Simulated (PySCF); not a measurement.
A series of substituents X on one scaffold: allyl-X. Gas-phase values, no solvent. One relaxed conformer stands for each flexible species; it need not be the lowest. Strings in code marks are SMILES. All members: neutral, multiplicity 1. Level: B3LYP-D3(BJ)/def2-TZVP (PySCF), beside PBE-D3(BJ)/def2-TZVP // B3LYP-D3(BJ)/def2-TZVP (PySCF) at the same geometries. B3LYP has the VWN-RPA correlation part, as in Gaussian. Delta-SCF ions had no search for a lower state.  The removal energy is E(N − 1 electrons) − E(N electrons) at the parent's geometry.

| species | vertical ionisation energy (Delta-SCF), PBE (eV) | vertical ionisation energy (Delta-SCF), B3LYP-D3(BJ) (eV) |
|---|---|---|
| `C=C[CH2][GeH3]` (C–C–C–Ge torsion 106°) | 9.00 | 9.10 |
| `C=CCO[SiH3]` (C–C–C–O torsion 0°, C–C–O–Si torsion -180°) | 9.20 | withheld |
| `C=CCCC` (C–C–C–C torsion -120°, C–C–C–C torsion 65°) | 9.40 | 9.52 |
| `C=CCC` (C–C–C–C torsion 120°) | 9.58 | 9.64 |
| `C=CCCF` (C–C–C–C torsion 116°, C–C–C–F torsion 176°) | 9.77 | 9.98 |
| `C=CCF` (C–C–C–F torsion 0°) | 9.97 | 10.10 |

Q: Fit y = a + b·x, y being the vertical ionisation energy (Delta-SCF) at the first level, to the 5 complete rows by least squares, with x = the PBE value in eV. Give a, b and the rms residual, and predict the withheld value.

A: Means of the 5 rows: x̄ = 9.544, ȳ = 9.668 eV. Σ(x − x̄)² = 0.55052 and Σ(x − x̄)(y − ȳ) = 0.58384, so b = 1.061 and a = ȳ − b·x̄ = -0.458 eV. The rms residual is 0.045 eV. At x = 9.2 the line gives 9.30 eV. The run for `C=CCO[SiH3]` (C–C–C–O torsion 0°, C–C–O–Si torsion -180°) gave 9.53 eV, so the line is off by 0.23 eV, more than twice the rms residual.

Codes: PySCF.
